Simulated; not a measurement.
Program: an electronic-structure code.

The input (input.yaml):

```yaml
crystal:
  periodic: [false, false, false]
  atoms:
    - { symbol: F, position_ang: [0.315774, 0.968665, 0.281003] }
    - { symbol: C, position_ang: [0.380781, -0.317227, 0.17444] }
    - { symbol: F, position_ang: [-0.696555, -0.651438, -0.455443] }
basis:
  gaussian: { orbitals: def2-SVP }
hamiltonian:
  xc: pbe0
md:
  timestep: 2.0
  n_steps: 25
  ensemble: nve
  temperature: 500.0
  initial_velocities: maxwell_boltzmann
  seed: 683733
  friction: 0.01
```

Run as:

```bash
$ dft run input.yaml --threads 1 --pin off --max-ram 2048MiB --backend cpu --events-out ev --progress --plain --runs-dir out
```

Task: Does this input run?

Result: The input was rejected before any iteration.

```
Error: invalid value for `md.friction`: only applies to ensemble: nvt_langevin or npt_langevin — drop it or switch ensemble
```

Timing: the PBE0/def2-SVP dynamics run behind this (3 atoms in its input) lasted 0.03 s of wall time on one thread of Intel Xeon Platinum 8375C (Ice Lake). The host was shared, so the time is rough. The program was a development build.
